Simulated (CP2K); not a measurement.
# C3HN (SMILES C#CC#N): GFN1-xTB

What is the energy change on altering one bond length of C3HN at GFN1-xTB? 

The calculation is run with CP2K 2026.2.

1 further run of the same task is left out (set aside as unsound or not needed).

### Step 1. The system as given

C3HN: 5 atoms, total charge 0, spin state singlet. SMILES: `C#CC#N`. The coordinates come from a PBE0-D4/def2-TZVP relaxation.

Bond lengths: C1–C2 1.201 Å, C2–C3 1.369 Å, C3–N4 1.153 Å, C1–H5 1.066 Å. Angles: C1–C2–C3 180.0°, C2–C3–N4 180.0°, C2–C1–H5 179.9°.

### Step 2. Energy and forces at GFN1-xTB

molecule.pdb

```
HETATM    1 C    MOL A   1      -0.138   1.253   0.149  1.00  0.00           C
HETATM    2 C    MOL A   1       0.000   0.069   0.002  1.00  0.00           C
HETATM    3 C    MOL A   1       0.158  -1.281  -0.165  1.00  0.00           C
HETATM    4 N    MOL A   1       0.291  -2.418  -0.306  1.00  0.00           N
HETATM    5 H    MOL A   1      -0.261   2.304   0.278  1.00  0.00           H
END
```

calc.inp

```
&GLOBAL
   PROJECT calc
   RUN_TYPE ENERGY_FORCE
   PRINT_LEVEL MEDIUM
&END GLOBAL
&FORCE_EVAL
   METHOD QS
   &DFT
      # Quickstep
      &QS
         METHOD XTB
         EPS_DEFAULT 1.0E-10
         &XTB
            GFN_TYPE 1
            CHECK_ATOMIC_CHARGES F
         &END XTB
      &END QS
      &POISSON
         PERIODIC NONE
         POISSON_SOLVER ANALYTIC
      &END POISSON
      # SCF settings
      &SCF
         SCF_GUESS ATOMIC
         EPS_SCF 1.0E-07
         MAX_SCF 100
         &DIAGONALIZATION
            ALGORITHM STANDARD
         &END DIAGONALIZATION
         &MIXING
            METHOD BROYDEN_MIXING
            ALPHA 0.3
            NBUFFER 8
         &END MIXING
      &END SCF
      # extra output
      &PRINT
         &MOMENTS
            PERIODIC F
            REFERENCE COM
            MAX_MOMENT 1
         &END MOMENTS
         &MO ON
            ENERGIES T
            OCCUPATION_NUMBERS T
            NDIGITS 6
            &EACH
               QS_SCF 0
            &END EACH
            ADD_LAST NUMERIC
         &END MO
         &HIRSHFELD OFF
         &END HIRSHFELD
      &END PRINT
   &END DFT
   # structure
   &SUBSYS
      # box in angstrom
      &CELL
         ABC 8.6 12.7 8.6
         PERIODIC NONE
      &END CELL
      &TOPOLOGY
         COORD_FILE_NAME molecule.pdb
         COORD_FILE_FORMAT PDB
         CONN_FILE_FORMAT OFF
         &CENTER_COORDINATES
         &END CENTER_COORDINATES
      &END TOPOLOGY
   &END SUBSYS
   &PRINT
      &FORCES ON
      &END FORCES
   &END PRINT
&END FORCE_EVAL
```

Run with:

```bash
OMP_NUM_THREADS=1 cp2k.psmp -i calc.inp -o calc.out
```

Output, cut to the lines that bear on the results:

```text
CP2K| version string:                                       CP2K version 2026.2
[...]
 GLOBAL| Method name                                                        CP2K
[...]
 GLOBAL| Run type                                                   ENERGY_FORCE
[...]
                             - Atoms:                                          5
[...]
                             - Spherical basis functions:                     18
[...]
 Number of electrons:                                                         18
[...]
     1 NoMix/Diag. 0.30E+00    0.0     1.13924560        -9.8031528927 -9.80E+00
[...]
    26 Broy./Diag. 0.30E+00    0.0     0.00000005        -9.9523170681  2.37E-07
  *** SCF run converged in    26 steps ***
[...]
 TB_DIPOLE| Moment [Debye]         -0.28763931       2.45977358       0.30449265
 TB_DIPOLE| Derivative [a.u.]       0.00000000       0.00000000       0.00000000
[...]
 ENERGY| Total FORCE_EVAL ( QS ) energy [hartree]             -9.952317053621403
 FORCES| Atomic forces [hartree/bohr]
 FORCES|   Atom     x               y               z               |f|
 FORCES|      1 -2.09526192E-03  1.78052577E-02  2.15115321E-03   1.80567102E-02
 FORCES|      2  9.52386779E-04 -8.00399663E-03 -9.72906490E-04   8.11896236E-03
 FORCES|      3  4.15156157E-04 -3.64689747E-03 -4.60102431E-04   3.69917694E-03
 FORCES|      4  3.53780427E-05 -2.80448632E-04 -2.72196588E-05   2.83978786E-04
 FORCES|      5  6.92340940E-04 -5.87391492E-03 -6.90924633E-04   5.95479549E-03
 FORCES| Sum    -3.63207728E-17  8.50014503E-17  2.77555756E-17
 FORCES| Total atomic force                                       9.65133000E-17
[...]
```

Wall time 0.5 s (1 thread of Arm Neoverse N1, shared host); peak memory 0.15 GiB.

### Step 3. The distorted shape at the same level

molecule.pdb

```
HETATM    1 C    MOL A   1      -0.095   0.885   0.103  1.00  0.00           C
HETATM    2 C    MOL A   1       0.043  -0.299  -0.043  1.00  0.00           C
HETATM    3 C    MOL A   1       0.200  -1.648  -0.210  1.00  0.00           C
HETATM    4 N    MOL A   1       0.334  -2.786  -0.351  1.00  0.00           N
HETATM    5 H    MOL A   1      -0.261   2.304   0.278  1.00  0.00           H
END
```

job.inp

```
&GLOBAL
  PROJECT job
  RUN_TYPE ENERGY_FORCE
  PRINT_LEVEL MEDIUM
&END GLOBAL
&FORCE_EVAL
  METHOD Quickstep
  &DFT
    CHARGE 0
    MULTIPLICITY 1
    &QS
      METHOD XTB
      EPS_DEFAULT 1.0E-10
      &XTB
        GFN_TYPE 1
        CHECK_ATOMIC_CHARGES F
      &END XTB
    &END QS
    &POISSON
      PERIODIC NONE
      POISSON_SOLVER ANALYTIC
    &END POISSON
    &SCF
      SCF_GUESS ATOMIC
      EPS_SCF 1.0E-07
      MAX_SCF 100
      &DIAGONALIZATION
        ALGORITHM STANDARD
      &END DIAGONALIZATION
      &MIXING
        METHOD BROYDEN_MIXING
        ALPHA 0.3
        NBUFFER 8
      &END MIXING
    &END SCF
    &PRINT
      &MOMENTS
        PERIODIC F
        REFERENCE COM
        MAX_MOMENT 1
      &END MOMENTS
      &MO ON
        ENERGIES T
        OCCUPATION_NUMBERS T
        NDIGITS 6
        &EACH
          QS_SCF 0
        &END EACH
        ADD_LAST NUMERIC
      &END MO
      &HIRSHFELD OFF
      &END HIRSHFELD
    &END PRINT
  &END DFT
  &SUBSYS
    &CELL
      ABC [angstrom] 8.6 13.1 8.6
      PERIODIC NONE
    &END CELL
    &TOPOLOGY
      COORD_FILE_NAME molecule.pdb
      COORD_FILE_FORMAT PDB
      CONN_FILE_FORMAT OFF
      &CENTER_COORDINATES
      &END CENTER_COORDINATES
    &END TOPOLOGY
  &END SUBSYS
  &PRINT
    &FORCES ON
    &END FORCES
  &END PRINT
&END FORCE_EVAL
```

Run with:

```bash
OMP_NUM_THREADS=1 cp2k.psmp job.inp > job.out
```

Output, cut to the lines that bear on the results:

```text
CP2K| version string:                                       CP2K version 2026.2
[...]
 GLOBAL| Method name                                                        CP2K
[...]
 GLOBAL| Run type                                                   ENERGY_FORCE
[...]
                             - Atoms:                                          5
[...]
                             - Spherical basis functions:                     18
[...]
 Number of electrons:                                                         18
[...]
     1 NoMix/Diag. 0.30E+00    0.0     1.13825674        -9.7514494255 -9.75E+00
[...]
    42 Broy./Diag. 0.30E+00    0.0     0.00000005        -9.9001167410  7.23E-08
  *** SCF run converged in    42 steps ***
[...]
 TB_DIPOLE| Moment [Debye]         -0.31276284       2.66646131       0.32982921
 TB_DIPOLE| Derivative [a.u.]       0.00000000       0.00000000       0.00000000
[...]
 ENERGY| Total FORCE_EVAL ( QS ) energy [hartree]             -9.900116734073613
 FORCES| Atomic forces [hartree/bohr]
 FORCES|   Atom     x               y               z               |f|
 FORCES|      1 -1.29368804E-02  1.10499701E-01  1.36288074E-02   1.12086089E-01
 FORCES|      2  3.61608113E-04 -3.57576964E-03 -4.55293916E-04   3.62273122E-03
 FORCES|      3  9.15452665E-04 -6.93179572E-03 -8.50272729E-04   7.04349411E-03
 FORCES|      4 -3.18733449E-04  2.28620679E-03  2.85081253E-04   2.32585550E-03
 FORCES|      5  1.19785531E-02 -1.02278343E-01 -1.26083221E-02   1.03746397E-01
 FORCES| Sum     0.00000000E+00  3.88578059E-16 -3.12250226E-17
 FORCES| Total atomic force                                       3.89830617E-16
[...]
```

Run time: 0.52 s. Hardware: 1 thread of Arm Neoverse N1, shared host; peak memory 0.15 GiB.

### Step 4. What came out

At GFN1-xTB:

| quantity | value |
| --- | --- |
| first shape: total energy | -9.95232 Eh |
| first shape: dipole moment (from atomic charges alone) | 2.50 D |
| first shape: HOMO energy | -13.01 eV |
| first shape: dispersion energy | -3.07 kJ/mol |
| first shape: largest force on an atom | 0.929 eV/Å |
| distorted shape: total energy | -9.90012 Eh |
| distorted shape: dipole moment (from atomic charges alone) | 2.70 D |
| distorted shape: HOMO energy | -12.93 eV |
| distorted shape: dispersion energy | -3.31 kJ/mol |
| distorted shape: largest force on an atom | 5.764 eV/Å |
| energy change with the C1–H5 bond stretched from 1.066 to 1.439 Å | 1.420 eV |

What this shows: With the C1–H5 bond stretched from 1.066 to 1.439 Å the energy rises by 1.42 eV (137 kJ/mol). The first shape isn't relaxed at this level, so the change isn't measured from a minimum. The largest force (first shape) is 0.93 eV/Å: the shape isn't a stationary point for this species at this level. The dipole (first shape) comes from point charges on the atoms alone, without atomic dipoles, so it is partial. The dipole (distorted shape) comes from point charges on the atoms alone, without atomic dipoles, so it is partial.
